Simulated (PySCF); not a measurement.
# S2F2 (Thio-thionyl fluoride) at BCCD(T)/STO-3G, part 2 of 2

PySCF 2.14.0.

### Step 3. The distorted shape at the same level

job.py reads:

```python
from pyscf import gto, scf, cc
from pyscf.cc.bccd import bccd_kernel_

mol = gto.M(
    atom=[
    ('F', (1.407249, 0.549063, 1.740104)),
    ('S', (-0.514710, -0.073220, 0.231030)),
    ('F', (0.333030, -1.428520, -0.291570)),
    ('S', (-0.584940, 1.160090, -1.176550)),
],
    basis='sto-3g',
    charge=0,
    verbose=4,
    max_memory=1860,
)

mf = scf.RHF(mol)
mf.conv_tol = 1e-10
mf.kernel()
if not mf.converged:
    mf = mf.newton().run(mf.mo_coeff, mf.mo_occ)

mycc = cc.CCSD(mf, frozen=12).run()
mycc = bccd_kernel_(mycc, diis=True)
e_t = mycc.ccsd_t()
energy = mycc.e_tot + e_t
print('E = %.10f Eh' % energy)
```

Launch:

```
$ OMP_NUM_THREADS=1 python job.py
```

The program printed:

```text
PySCF version 2.14.0

[INPUT] num. atoms = 4
[INPUT] num. electrons = 50
[INPUT] charge = 0
[INPUT] spin (= nelec alpha-beta = 2S) = 0
[INPUT] symmetry False subgroup None
[INPUT] Mole.unit = angstrom
[INPUT] Symbol           X                Y                Z      unit          X                Y                Z       unit  Magmom
[INPUT]  1 F      1.407249000000   0.549063000000   1.740104000000 AA    2.659315199068   1.037578695132   3.288319988260 Bohr   0.0
[INPUT]  2 S     -0.514710000000  -0.073220000000   0.231030000000 AA   -0.972660933575  -0.138365746841   0.436583426558 Bohr   0.0
[INPUT]  3 F      0.333030000000  -1.428520000000  -0.291570000000 AA    0.629335491264  -2.699511563464  -0.550987446139 Bohr   0.0
[INPUT]  4 S     -0.584940000000   1.160090000000  -1.176550000000 AA   -1.105376399303   2.192252379847  -2.223357271857 Bohr   0.0

nuclear repulsion = 209.667178181287
number of shells = 16
number of NR pGTOs = 84
number of NR cGTOs = 28
basis = sto-3g
ecp = {}

******** <class 'pyscf.scf.hf.RHF'> ********
method = RHF
initial guess = minao
damping factor = 0
level_shift factor = 0
DIIS = <class 'pyscf.scf.diis.CDIIS'>
diis_start_cycle = 1
diis_space = 8
diis_damp = 0
SCF conv_tol = 1e-10
SCF conv_tol_grad = None
SCF max_cycles = 50
direct_scf = True
direct_scf_tol = 1e-13
Set gradient conv threshold to 1e-05
Initial guess from minao.
init E= -981.598150818807
  HOMO = -0.325217286859982  LUMO = -0.171987830553597  gap/eV = 4.16959
cycle= 1 E= -981.771074493856  delta_E= -0.173  |g|= 0.463  |ddm|= 2.92
  HOMO = 0.133223423849485  LUMO = 0.149517333503761  gap/eV = 0.44338
cycle= 2 E= -981.417612220285  delta_E= 0.353  |g|= 1.06  |ddm|= 3.57
  HOMO = -0.0994081407188461  LUMO = 0.0213406498214941  gap/eV = 3.28574
cycle= 3 E= -981.974350655108  delta_E= -0.557  |g|= 0.383  |ddm|= 1.56
  HOMO = -0.149866305475479  LUMO = 0.0231580610731987  gap/eV = 4.70823
cycle= 4 E= -982.092921580226  delta_E= -0.119  |g|= 0.0702  |ddm|=    1
  HOMO = -0.170057878582453  LUMO = 0.0573295435748574  gap/eV = 6.18753
cycle= 5 E= -982.094893818753  delta_E= -0.00197  |g|= 0.0547  |ddm|= 0.191
  HOMO = -0.182084293472759  LUMO = 0.0621023768026123  gap/eV = 6.64466
cycle= 6 E= -982.097150166821  delta_E= -0.00226  |g|= 0.0159  |ddm|= 0.176
  HOMO = -0.177399669600593  LUMO = 0.0590128606344655  gap/eV = 6.43311
cycle= 7 E= -982.097524324146  delta_E= -0.000374  |g|= 0.00554  |ddm|= 0.0728
  HOMO = -0.178997991173147  LUMO = 0.0609394296126454  gap/eV = 6.52903
cycle= 8 E= -982.097647075913  delta_E= -0.000123  |g|= 0.00394  |ddm|= 0.0499
  HOMO = -0.179300040044733  LUMO = 0.059968556067023  gap/eV = 6.51083
cycle= 9 E= -982.097730378649  delta_E= -8.33e-05  |g|= 0.00231  |ddm|= 0.0556
  HOMO = -0.179336434024807  LUMO = 0.060108649274913  gap/eV = 6.51563
cycle= 10 E= -982.097753839885  delta_E= -2.35e-05  |g|= 0.00136  |ddm|= 0.0238
  HOMO = -0.179047816954068  LUMO = 0.0601030653360972  gap/eV = 6.50763
cycle= 11 E= -982.097768558533  delta_E= -1.47e-05  |g|= 0.000794  |ddm|= 0.0279
  HOMO = -0.179121267427319  LUMO = 0.0599233259890631  gap/eV = 6.50473
cycle= 12 E= -982.09777112124  delta_E= -2.56e-06  |g|= 0.00029  |ddm|= 0.0105
  HOMO = -0.179060864121767  LUMO = 0.0599729664398806  gap/eV = 6.50444
cycle= 13 E= -982.097771520569  delta_E= -3.99e-07  |g|= 0.00012  |ddm|= 0.00479
  HOMO = -0.179082343416961  LUMO = 0.0599636876688964  gap/eV = 6.50477
cycle= 14 E= -982.097771560513  delta_E= -3.99e-08  |g|= 3.27e-05  |ddm|= 0.00125
  HOMO = -0.179076887765926  LUMO = 0.0599692314330204  gap/eV = 6.50478
cycle= 15 E= -982.097771562632  delta_E= -2.12e-09  |g|= 8.26e-06  |ddm|= 0.00027
  HOMO = -0.179078939580552  LUMO = 0.0599667513923031  gap/eV = 6.50476
cycle= 16 E= -982.097771562712  delta_E= -7.91e-11  |g|= 1.98e-06  |ddm|= 3.93e-05
  HOMO = -0.179078673419303  LUMO = 0.0599669060164379  gap/eV = 6.50476
Extra cycle  E= -982.097771562716  delta_E= -4.77e-12  |g|= 1.13e-06  |ddm|= 5.85e-06
converged SCF energy = -982.097771562716

******** <class 'pyscf.cc.ccsd.CCSD'> ********
CC2 = 0
CCSD nocc = 13, nmo = 16
frozen orbitals 12
max_cycle = 50
direct = 0
conv_tol = 1e-07
conv_tol_normt = 1e-05
diis_space = 6
diis_start_cycle = 0
diis_start_energy_diff = 1e+09
Init t2, MP2 energy = -982.316543999752  E_corr(MP2) -0.218772437035412
Init E_corr(CCSD) = -0.218772437036626
cycle = 1  E_corr(CCSD) = -0.244917925782028  dE = -0.0261454887  norm(t1,t2) = 0.183205
cycle = 2  E_corr(CCSD) = -0.27221061038541  dE = -0.0272926846  norm(t1,t2) = 0.102732
cycle = 3  E_corr(CCSD) = -0.26997046149108  dE = 0.00224014889  norm(t1,t2) = 0.0375498
cycle = 4  E_corr(CCSD) = -0.277568486450587  dE = -0.00759802496  norm(t1,t2) = 0.0304891
cycle = 5  E_corr(CCSD) = -0.277801160916395  dE = -0.000232674466  norm(t1,t2) = 0.0094463
cycle = 6  E_corr(CCSD) = -0.277997621774364  dE = -0.000196460858  norm(t1,t2) = 0.00948347
cycle = 7  E_corr(CCSD) = -0.278383333889613  dE = -0.000385712115  norm(t1,t2) = 0.004019
cycle = 8  E_corr(CCSD) = -0.278405865070699  dE = -2.25311811e-05  norm(t1,t2) = 0.00274171
cycle = 9  E_corr(CCSD) = -0.278393698136051  dE = 1.21669346e-05  norm(t1,t2) = 0.00209834
cycle = 10  E_corr(CCSD) = -0.278356109359463  dE = 3.75887766e-05  norm(t1,t2) = 0.00119902
cycle = 11  E_corr(CCSD) = -0.27841136752876  dE = -5.52581693e-05  norm(t1,t2) = 0.00086833
cycle = 12  E_corr(CCSD) = -0.278426030310463  dE = -1.46627817e-05  norm(t1,t2) = 0.00065962
cycle = 13  E_corr(CCSD) = -0.278418495997086  dE = 7.53431338e-06  norm(t1,t2) = 0.000504858
cycle = 14  E_corr(CCSD) = -0.278423671895604  dE = -5.17589852e-06  norm(t1,t2) = 0.000484564
cycle = 15  E_corr(CCSD) = -0.278414082609451  dE = 9.58928615e-06  norm(t1,t2) = 0.000464931
cycle = 16  E_corr(CCSD) = -0.278402115048946  dE = 1.19675605e-05  norm(t1,t2) = 0.000430838
cycle = 17  E_corr(CCSD) = -0.278419668447334  dE = -1.75533984e-05  norm(t1,t2) = 0.000372391
cycle = 18  E_corr(CCSD) = -0.278404020510683  dE = 1.56479367e-05  norm(t1,t2) = 0.000274172
cycle = 19  E_corr(CCSD) = -0.278417850508679  dE = -1.3829998e-05  norm(t1,t2) = 0.000202225
cycle = 20  E_corr(CCSD) = -0.278430250875265  dE = -1.24003666e-05  norm(t1,t2) = 0.000148893
cycle = 21  E_corr(CCSD) = -0.278423949325069  dE = 6.3015502e-06  norm(t1,t2) = 0.000105286
cycle = 22  E_corr(CCSD) = -0.278427420558987  dE = -3.47123392e-06  norm(t1,t2) = 9.52191e-05
cycle = 23  E_corr(CCSD) = -0.278428019552238  dE = -5.98993251e-07  norm(t1,t2) = 6.09352e-05
cycle = 24  E_corr(CCSD) = -0.278425168551155  dE = 2.85100108e-06  norm(t1,t2) = 3.74525e-05
cycle = 25  E_corr(CCSD) = -0.278426728034395  dE = -1.55948324e-06  norm(t1,t2) = 2.0765e-05
cycle = 26  E_corr(CCSD) = -0.278425990390611  dE = 7.37643784e-07  norm(t1,t2) = 1.63929e-05
cycle = 27  E_corr(CCSD) = -0.278426227479458  dE = -2.37088847e-07  norm(t1,t2) = 1.41285e-05
cycle = 28  E_corr(CCSD) = -0.278426933757419  dE = -7.06277961e-07  norm(t1,t2) = 1.28001e-05
cycle = 29  E_corr(CCSD) = -0.278426578350955  dE = 3.55406463e-07  norm(t1,t2) = 1.22578e-05
cycle = 30  E_corr(CCSD) = -0.278426797956287  dE = -2.19605331e-07  norm(t1,t2) = 1.08536e-05
cycle = 31  E_corr(CCSD) = -0.278426912855388  dE = -1.14899102e-07  norm(t1,t2) = 8.86608e-06
cycle = 32  E_corr(CCSD) = -0.278426371577078  dE = 5.41278311e-07  norm(t1,t2) = 7.0109e-06
cycle = 33  E_corr(CCSD) = -0.278426657351008  dE = -2.8577393e-07  norm(t1,t2) = 5.40753e-06
cycle = 34  E_corr(CCSD) = -0.27842649017789  dE = 1.67173118e-07  norm(t1,t2) = 4.38026e-06
cycle = 35  E_corr(CCSD) = -0.278426521582032  dE = -3.14041426e-08  norm(t1,t2) = 3.24043e-06
CCSD converged
E(CCSD) = -982.3761980842984  E_corr = -0.2784265215820322
BCCD loop starts.

******** <class 'pyscf.cc.ccsd.CCSD'> ********
CC2 = 0
CCSD nocc = 13, nmo = 16
frozen orbitals 12
max_cycle = 50
direct = 0
conv_tol = 1e-07
conv_tol_normt = 1e-05
diis_space = 6
diis_start_cycle = 0
diis_start_energy_diff = 1e+09
Init E_corr(CCSD) = -0.274986412140735
cycle = 1  E_corr(CCSD) = -0.32529138216634  dE = -0.05030497  norm(t1,t2) = 0.261933
cycle = 2  E_corr(CCSD) = -0.263287212673148  dE = 0.0620041695  norm(t1,t2) = 0.306014
cycle = 3  E_corr(CCSD) = -0.291505390929191  dE = -0.0282181783  norm(t1,t2) = 0.423458
cycle = 4  E_corr(CCSD) = -0.298545901494648  dE = -0.00704051057  norm(t1,t2) = 0.0509789
cycle = 5  E_corr(CCSD) = -0.300088999525242  dE = -0.00154309803  norm(t1,t2) = 0.0121865
cycle = 6  E_corr(CCSD) = -0.300870013009985  dE = -0.000781013485  norm(t1,t2) = 0.00711411
cycle = 7  E_corr(CCSD) = -0.300384842207378  dE = 0.000485170803  norm(t1,t2) = 0.00591362
cycle = 8  E_corr(CCSD) = -0.299951861810391  dE = 0.000432980397  norm(t1,t2) = 0.00285896
cycle = 9  E_corr(CCSD) = -0.299945560080698  dE = 6.30172969e-06  norm(t1,t2) = 0.00141122
cycle = 10  E_corr(CCSD) = -0.299912310980562  dE = 3.32491001e-05  norm(t1,t2) = 0.00112023
cycle = 11  E_corr(CCSD) = -0.299904635621341  dE = 7.67535922e-06  norm(t1,t2) = 0.000833843
cycle = 12  E_corr(CCSD) = -0.299916727440221  dE = -1.20918189e-05  norm(t1,t2) = 0.000329951
cycle = 13  E_corr(CCSD) = -0.299916537741886  dE = 1.89698335e-07  norm(t1,t2) = 0.000245557
cycle = 14  E_corr(CCSD) = -0.299924196173615  dE = -7.65843173e-06  norm(t1,t2) = 0.000226366
cycle = 15  E_corr(CCSD) = -0.299924980575068  dE = -7.84401453e-07  norm(t1,t2) = 0.000199983
cycle = 16  E_corr(CCSD) = -0.299923370368389  dE = 1.61020668e-06  norm(t1,t2) = 0.000190038
cycle = 17  E_corr(CCSD) = -0.2999272810868  dE = -3.91071841e-06  norm(t1,t2) = 0.000174304
cycle = 18  E_corr(CCSD) = -0.29992385317939  dE = 3.42790741e-06  norm(t1,t2) = 0.000140052
cycle = 19  E_corr(CCSD) = -0.299924329014874  dE = -4.75835484e-07  norm(t1,t2) = 0.000104337
cycle = 20  E_corr(CCSD) = -0.299923761727374  dE = 5.67287501e-07  norm(t1,t2) = 7.17819e-05
cycle = 21  E_corr(CCSD) = -0.299922488204585  dE = 1.27352279e-06  norm(t1,t2) = 4.79005e-05
cycle = 22  E_corr(CCSD) = -0.29992219489556  dE = 2.93309024e-07  norm(t1,t2) = 3.14606e-05
cycle = 23  E_corr(CCSD) = -0.299922258538241  dE = -6.36426807e-08  norm(t1,t2) = 2.48643e-05
cycle = 24  E_corr(CCSD) = -0.299922321876104  dE = -6.33378626e-08  norm(t1,t2) = 1.66466e-05
cycle = 25  E_corr(CCSD) = -0.299922253892766  dE = 6.7983338e-08  norm(t1,t2) = 1.04359e-05
cycle = 26  E_corr(CCSD) = -0.299922485015828  dE = -2.31123062e-07  norm(t1,t2) = 8.08273e-06
cycle = 27  E_corr(CCSD) = -0.299922355325713  dE = 1.29690115e-07  norm(t1,t2) = 6.69056e-06
cycle = 28  E_corr(CCSD) = -0.299922341748552  dE = 1.3577161e-08  norm(t1,t2) = 6.08847e-06
CCSD converged
E(CCSD) = -982.3770238786493  E_corr = -0.2999223417485518
BCC iter:    0  E:    -982.377023878649  dE:   -8.258e-04  |t1|:    4.313e-02

******** <class 'pyscf.cc.ccsd.CCSD'> ********
CC2 = 0
CCSD nocc = 13, nmo = 16
frozen orbitals 12
max_cycle = 50
direct = 0
conv_tol = 1e-07
conv_tol_normt = 1e-05
diis_space = 6
diis_start_cycle = 0
diis_start_energy_diff = 1e+09
Init E_corr(CCSD) = -0.29769196231271
cycle = 1  E_corr(CCSD) = -0.286202692795896  dE = 0.0114892695  norm(t1,t2) = 0.148596
cycle = 2  E_corr(CCSD) = -0.298665401035443  dE = -0.0124627082  norm(t1,t2) = 0.230748
cycle = 3  E_corr(CCSD) = -0.293177876695546  dE = 0.00548752434  norm(t1,t2) = 0.37537
cycle = 4  E_corr(CCSD) = -0.294533780784598  dE = -0.00135590409  norm(t1,t2) = 0.0151487
cycle = 5  E_corr(CCSD) = -0.295264276520863  dE = -0.000730495736  norm(t1,t2) = 0.00909417
cycle = 6  E_corr(CCSD) = -0.296290376014397  dE = -0.00102609949  norm(t1,t2) = 0.00542299
cycle = 7  E_corr(CCSD) = -0.296314128239166  dE = -2.37522248e-05  norm(t1,t2) = 0.000756825
cycle = 8  E_corr(CCSD) = -0.296422531095905  dE = -0.000108402857  norm(t1,t2) = 0.000578983
cycle = 9  E_corr(CCSD) = -0.296431239544089  dE = -8.70844818e-06  norm(t1,t2) = 0.000105392
cycle = 10  E_corr(CCSD) = -0.296425513829082  dE = 5.72571501e-06  norm(t1,t2) = 7.00376e-05
cycle = 11  E_corr(CCSD) = -0.296427974466971  dE = -2.46063789e-06  norm(t1,t2) = 4.08383e-05
cycle = 12  E_corr(CCSD) = -0.296427891318462  dE = 8.31485094e-08  norm(t1,t2) = 3.31322e-05
cycle = 13  E_corr(CCSD) = -0.296427367448918  dE = 5.23869544e-07  norm(t1,t2) = 3.02618e-05
cycle = 14  E_corr(CCSD) = -0.296427913619808  dE = -5.4617089e-07  norm(t1,t2) = 2.77427e-05
cycle = 15  E_corr(CCSD) = -0.296427313062252  dE = 6.00557556e-07  norm(t1,t2) = 2.61399e-05
cycle = 16  E_corr(CCSD) = -0.296427026773551  dE = 2.86288701e-07  norm(t1,t2) = 2.39904e-05
cycle = 17  E_corr(CCSD) = -0.296427679456355  dE = -6.52682804e-07  norm(t1,t2) = 1.99633e-05
cycle = 18  E_corr(CCSD) = -0.296426702990668  dE = 9.76465687e-07  norm(t1,t2) = 1.59394e-05
cycle = 19  E_corr(CCSD) = -0.296427163107471  dE = -4.60116803e-07  norm(t1,t2) = 1.26179e-05
cycle = 20  E_corr(CCSD) = -0.296427448776251  dE = -2.8566878e-07  norm(t1,t2) = 8.99745e-06
cycle = 21  E_corr(CCSD) = -0.296427469231875  dE = -2.04556235e-08  norm(t1,t2) = 6.7509e-06
CCSD converged
E(CCSD) = -982.377656512342  E_corr = -0.2964274692318745
BCC iter:    1  E:    -982.377656512342  dE:   -6.326e-04  |t1|:    2.468e-02

******** <class 'pyscf.cc.ccsd.CCSD'> ********
CC2 = 0
CCSD nocc = 13, nmo = 16
frozen orbitals 12
max_cycle = 50
direct = 0
conv_tol = 1e-07
conv_tol_normt = 1e-05
diis_space = 6
diis_start_cycle = 0
diis_start_energy_diff = 1e+09
Init E_corr(CCSD) = -0.296624894097622
cycle = 1  E_corr(CCSD) = -0.301774552815916  dE = -0.00514965872  norm(t1,t2) = 0.0629193
cycle = 2  E_corr(CCSD) = -0.292070040443951  dE = 0.00970451237  norm(t1,t2) = 0.100119
cycle = 3  E_corr(CCSD) = -0.297644604800956  dE = -0.00557456436  norm(t1,t2) = 0.162601
cycle = 4  E_corr(CCSD) = -0.298283561879608  dE = -0.000638957079  norm(t1,t2) = 0.0042457
cycle = 5  E_corr(CCSD) = -0.298362811328804  dE = -7.92494492e-05  norm(t1,t2) = 0.00122132
cycle = 6  E_corr(CCSD) = -0.298489056835081  dE = -0.000126245506  norm(t1,t2) = 0.000745005
cycle = 7  E_corr(CCSD) = -0.298514940502769  dE = -2.58836677e-05  norm(t1,t2) = 0.000115044
cycle = 8  E_corr(CCSD) = -0.298510510482321  dE = 4.43002045e-06  norm(t1,t2) = 4.36419e-05
cycle = 9  E_corr(CCSD) = -0.298510371608829  dE = 1.38873493e-07  norm(t1,t2) = 2.32986e-05
cycle = 10  E_corr(CCSD) = -0.298508584958313  dE = 1.78665052e-06  norm(t1,t2) = 1.8512e-05
cycle = 11  E_corr(CCSD) = -0.298508798078671  dE = -2.13120358e-07  norm(t1,t2) = 1.31321e-05
cycle = 12  E_corr(CCSD) = -0.298508640825488  dE = 1.57253183e-07  norm(t1,t2) = 1.24831e-05
cycle = 13  E_corr(CCSD) = -0.298508354472636  dE = 2.86352851e-07  norm(t1,t2) = 1.11558e-05
cycle = 14  E_corr(CCSD) = -0.298508646336104  dE = -2.91863468e-07  norm(t1,t2) = 1.04272e-05
cycle = 15  E_corr(CCSD) = -0.298508700368957  dE = -5.40328522e-08  norm(t1,t2) = 9.3712e-06
CCSD converged
E(CCSD) = -982.3777846418122  E_corr = -0.2985087003689565
BCC iter:    2  E:    -982.377784641812  dE:   -1.281e-04  |t1|:    3.609e-03

******** <class 'pyscf.cc.ccsd.CCSD'> ********
CC2 = 0
CCSD nocc = 13, nmo = 16
frozen orbitals 12
max_cycle = 50
direct = 0
conv_tol = 1e-07
conv_tol_normt = 1e-05
diis_space = 6
diis_start_cycle = 0
diis_start_energy_diff = 1e+09
Init E_corr(CCSD) = -0.298710642099301
cycle = 1  E_corr(CCSD) = -0.298858215409024  dE = -0.00014757331  norm(t1,t2) = 0.00801377
cycle = 2  E_corr(CCSD) = -0.299089482278048  dE = -0.000231266869  norm(t1,t2) = 0.0119029
cycle = 3  E_corr(CCSD) = -0.298777199872038  dE = 0.000312282406  norm(t1,t2) = 0.0196287
cycle = 4  E_corr(CCSD) = -0.298870439502543  dE = -9.32396305e-05  norm(t1,t2) = 0.000597115
cycle = 5  E_corr(CCSD) = -0.298863158469469  dE = 7.28103307e-06  norm(t1,t2) = 0.000107662
cycle = 6  E_corr(CCSD) = -0.29886318142454  dE = -2.29550707e-08  norm(t1,t2) = 6.35732e-05
cycle = 7  E_corr(CCSD) = -0.298862872767452  dE = 3.08657087e-07  norm(t1,t2) = 2.8256e-05
cycle = 8  E_corr(CCSD) = -0.298861155984907  dE = 1.71678255e-06  norm(t1,t2) = 1.75219e-05
cycle = 9  E_corr(CCSD) = -0.29886013663104  dE = 1.01935387e-06  norm(t1,t2) = 1.28866e-05
cycle = 10  E_corr(CCSD) = -0.298860374996886  dE = -2.38365845e-07  norm(t1,t2) = 9.59135e-06
cycle = 11  E_corr(CCSD) = -0.298860315332768  dE = 5.9664118e-08  norm(t1,t2) = 7.79474e-06
CCSD converged
E(CCSD) = -982.3777985666455  E_corr = -0.2988603153327679
BCC iter:    3  E:    -982.377798566646  dE:   -1.392e-05  |t1|:    4.025e-04

******** <class 'pyscf.cc.ccsd.CCSD'> ********
CC2 = 0
CCSD nocc = 13, nmo = 16
frozen orbitals 12
max_cycle = 50
direct = 0
conv_tol = 1e-07
conv_tol_normt = 1e-05
diis_space = 6
diis_start_cycle = 0
diis_start_energy_diff = 1e+09
Init E_corr(CCSD) = -0.29884926089275
cycle = 1  E_corr(CCSD) = -0.298866463900465  dE = -1.72030077e-05  norm(t1,t2) = 0.000728805
cycle = 2  E_corr(CCSD) = -0.298815219301182  dE = 5.12445993e-05  norm(t1,t2) = 0.00105554
cycle = 3  E_corr(CCSD) = -0.298852521467014  dE = -3.73021658e-05  norm(t1,t2) = 0.0017508
cycle = 4  E_corr(CCSD) = -0.298848731304808  dE = 3.79016221e-06  norm(t1,t2) = 2.74241e-05
cycle = 5  E_corr(CCSD) = -0.29884954284676  dE = -8.11541952e-07  norm(t1,t2) = 9.26676e-06
cycle = 6  E_corr(CCSD) = -0.298849237090731  dE = 3.05756029e-07  norm(t1,t2) = 5.44219e-06
cycle = 7  E_corr(CCSD) = -0.298849188728003  dE = 4.83627277e-08  norm(t1,t2) = 4.01157e-06
CCSD converged
E(CCSD) = -982.3778048576916  E_corr = -0.2988491887280029
BCC iter:    4  E:    -982.377804857692  dE:   -6.291e-06  |t1|:    6.372e-05

******** <class 'pyscf.cc.ccsd.CCSD'> ********
CC2 = 0
CCSD nocc = 13, nmo = 16
frozen orbitals 12
max_cycle = 50
direct = 0
conv_tol = 1e-07
conv_tol_normt = 1e-05
diis_space = 6
diis_start_cycle = 0
diis_start_energy_diff = 1e+09
Init E_corr(CCSD) = -0.298849050036459
cycle = 1  E_corr(CCSD) = -0.298849850784824  dE = -8.00748365e-07  norm(t1,t2) = 5.18878e-05
cycle = 2  E_corr(CCSD) = -0.298848356021329  dE = 1.4947635e-06  norm(t1,t2) = 1.38078e-05
cycle = 3  E_corr(CCSD) = -0.298849220532279  dE = -8.6451095e-07  norm(t1,t2) = 1.06748e-05
cycle = 4  E_corr(CCSD) = -0.298849121722334  dE = 9.88099443e-08  norm(t1,t2) = 3.95132e-06
CCSD converged
E(CCSD) = -982.377804996686  E_corr = -0.2988491217223344
BCC iter:    5  E:    -982.377804996686  dE:   -1.390e-07  |t1|:    2.970e-05

******** <class 'pyscf.cc.ccsd.CCSD'> ********
CC2 = 0
CCSD nocc = 13, nmo = 16
frozen orbitals 12
max_cycle = 50
direct = 0
conv_tol = 1e-07
conv_tol_normt = 1e-05
diis_space = 6
diis_start_cycle = 0
diis_start_energy_diff = 1e+09
Init E_corr(CCSD) = -0.298849126815428
cycle = 1  E_corr(CCSD) = -0.298849441264838  dE = -3.14449411e-07  norm(t1,t2) = 4.00584e-05
cycle = 2  E_corr(CCSD) = -0.298848922813774  dE = 5.18451064e-07  norm(t1,t2) = 5.64829e-06
cycle = 3  E_corr(CCSD) = -0.298849164009013  dE = -2.41195239e-07  norm(t1,t2) = 4.15257e-06
cycle = 4  E_corr(CCSD) = -0.298849072422141  dE = 9.15868721e-08  norm(t1,t2) = 2.21997e-06
CCSD converged
E(CCSD) = -982.3778049478042  E_corr = -0.2988490724221407
BCC iter:    6  E:    -982.377804947804  dE:    4.888e-08  |t1|:    7.135e-06
CCSD(T) correction = -0.017510043693076
E = -982.3953149915 Eh
```

Run time: 1.8 s. Hardware: 1 thread of Arm Neoverse V1, shared host; peak memory 0.1 GiB.

### Step 4. Outcome

This closing draws on all 2 parts.

At BCCD(T)/STO-3G, 12 core orbitals frozen:

| quantity | value |
| --- | --- |
| first shape: total energy | -982.38304 Eh |
| first shape: correlation energy (12 core orbitals frozen) | -139.7 mEh |
| first shape: (T) correction | -9.19 mEh |
| distorted shape: total energy | -982.39531 Eh |
| distorted shape: correlation energy (12 core orbitals frozen) | -297.5 mEh |
| distorted shape: (T) correction | -17.51 mEh |
| energy change with the F1–S2 bond stretched from 1.681 to 2.522 Å | -0.334 eV |

**Reading.** With the F1–S2 bond stretched from 1.681 to 2.522 Å the energy falls by 0.33 eV (32.2 kJ/mol). The first shape isn't relaxed at this level, so the change isn't measured from a minimum. A restricted reference can't describe the breaking bond well at this length. The minimal basis adds a large error of its own. The triples (first shape) make up 6.6 % of the correlation energy. The triples (distorted shape) make up 5.9 % of the correlation energy.
